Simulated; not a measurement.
Input (B3LYP-D3(BJ)/def2-TZVP):

Input:
```yaml
crystal:
  periodic: [false, false, false]
  atoms:
    - {symbol: C, position_ang: [-0.00783059, -0.04274068, 0.01303118]}
    - {symbol: O, position_ang: [0.04010900, -1.33542693, -0.01141600]}
    - {symbol: H, position_ang: [-1.06721909, 0.42091365, 0.03109748]}
    - {symbol: H, position_ang: [0.50176414, 0.46177977, 0.92053810]}
    - {symbol: H, position_ang: [0.48654141, 0.49576378, -0.88406110]}
basis:
  gaussian:
    orbitals: def2-TZVP
hamiltonian:
  xc: b3lyp
  dispersion: d3bj
total_charge: -1
relax: {f_tol: 0.002, max_steps: 150}
```

Output:

```
Functional definition: B3LYP
integrals: 0.01 GiB planned
463 factors; their error is unknown
mean field: 0.16 GiB planned
mean field evaluation 1: about -3133.0178 eV, gradient 1.2e1 eV
mean field evaluation 2: about -3133.0142 eV, gradient 1.2e1 eV
mean field evaluation 4: about -3133.3650 eV, gradient 1.6e0 eV
mean field evaluation 8: about -3133.3681 eV, gradient 3.5e-2 eV
mean field -3133.36813806 eV, -115.1491552006 hartree, gradient 2.2e-5 eV, S^2 0.000000; 0 other end points of the search recorded, 0 dependent functions left out
the calculation of the forces begins
reference -3133.36833112 eV, -115.1491622952 hartree; 9, 9 occupied and 71, 71 virtual orbitals, 463 factors
relax step   1: F+E_penalty+E_count = -3133.43416208 eV  Δ(F+E_penalty+E_count) = +0.000e0 eV  max|allowed force component| = 1.200e0 eV/Å  Δτ_max = 0.0000 Å  (24 SCF iters, accepted)
these checks for a lower state are left out or cut short: starts, cluster_reference, orbital_swaps, neighbouring_geometries, increment
integrals: 0.01 GiB planned
463 factors; their error is unknown
mean field: 0.16 GiB planned
mean field evaluation 16: about -3133.3882 eV, gradient 6.2e-3 eV
mean field -3133.38731900 eV, -115.1498600869 hartree, gradient 2.1e-5 eV, S^2 0.000000; 0 other end points of the search recorded, 0 dependent functions left out
the calculation of the forces begins
reference -3133.38751143 eV, -115.1498671586 hartree; 9, 9 occupied and 71, 71 virtual orbitals, 463 factors
relax step   2: F+E_penalty+E_count = -3133.45328360 eV  Δ(F+E_penalty+E_count) = -1.912e-2 eV  max|allowed force component| = 5.517e-1 eV/Å  Δτ_max = 0.0220 Å  (29 SCF iters, accepted)
these checks for a lower state are left out or cut short: starts, cluster_reference, orbital_swaps, neighbouring_geometries, increment
integrals: 0.01 GiB planned
463 factors; their error is unknown
mean field: 0.16 GiB planned
mean field -3133.39039194 eV, -115.1499730154 hartree, gradient 2.0e-5 eV, S^2 0.000000; 0 other end points of the search recorded, 0 dependent functions left out
the calculation of the forces begins
reference -3133.39058326 eV, -115.1499800466 hartree; 9, 9 occupied and 71, 71 virtual orbitals, 463 factors
relax step   3: F+E_penalty+E_count = -3133.45633603 eV  Δ(F+E_penalty+E_count) = -3.052e-3 eV  max|allowed force component| = 2.229e-1 eV/Å  Δτ_max = 0.0056 Å  (29 SCF iters, accepted)
these checks for a lower state are left out or cut short: starts, cluster_reference, orbital_swaps, neighbouring_geometries, increment
integrals: 0.01 GiB planned
463 factors; their error is unknown
mean field: 0.16 GiB planned
mean field evaluation 32: about -3133.3909 eV, gradient 8.1e-5 eV
mean field -3133.39094410 eV, -115.1499933069 hartree, gradient 2.0e-5 eV, S^2 0.000000; 0 other end points of the search recorded, 0 dependent functions left out
the calculation of the forces begins
reference -3133.39113464 eV, -115.1500003091 hartree; 9, 9 occupied and 71, 71 virtual orbitals, 463 factors
relax step   4: F+E_penalty+E_count = -3133.45688401 eV  Δ(F+E_penalty+E_count) = -5.480e-4 eV  max|allowed force component| = 8.507e-3 eV/Å  Δτ_max = 0.0042 Å  (30 SCF iters, accepted)
these checks for a lower state are left out or cut short: starts, cluster_reference, orbital_swaps, neighbouring_geometries, increment
integrals: 0.01 GiB planned
463 factors; their error is unknown
mean field: 0.16 GiB planned
mean field -3133.39094591 eV, -115.1499933735 hartree, gradient 2.0e-5 eV, S^2 0.000000; 0 other end points of the search recorded, 0 dependent functions left out
the calculation of the forces begins
reference -3133.39113644 eV, -115.1500003755 hartree; 9, 9 occupied and 71, 71 virtual orbitals, 463 factors
relax step   5: F+E_penalty+E_count = -3133.45688657 eV  Δ(F+E_penalty+E_count) = -2.557e-6 eV  max|allowed force component| = 5.771e-4 eV/Å  Δτ_max = 0.0003 Å  (30 SCF iters, accepted)
integrals: 0.01 GiB planned
463 factors; their error is unknown
mean field: 0.16 GiB planned
mean field -3133.39094591 eV, -115.1499933735 hartree, gradient 2.0e-5 eV, S^2 0.000000; 1 other end points of the search recorded, 0 dependent functions left out
the calculation of the forces begins
reference -3133.39113644 eV, -115.1500003755 hartree; 9, 9 occupied and 71, 71 virtual orbitals, 463 factors
Total energy: -3133.45707711 eV, -115.1524236502 hartree
Atom 0 at    -0.007715    -0.043536     0.013009 Å, force     0.000005     0.000127    -0.000010 eV/Å
Atom 1 at     0.041040    -1.362827    -0.012058 Å, force     0.000016    -0.000577    -0.000002 eV/Å
Atom 2 at    -1.051017     0.430869     0.030929 Å, force    -0.000439     0.000131    -0.000019 eV/Å
Atom 3 at     0.493230     0.471314     0.906232 Å, force     0.000235     0.000148     0.000365 eV/Å
Atom 4 at     0.477828     0.504470    -0.868923 Å, force     0.000183     0.000171    -0.000335 eV/Å
Dipole moment:    -0.013249     0.358459     0.006811 e Å
```
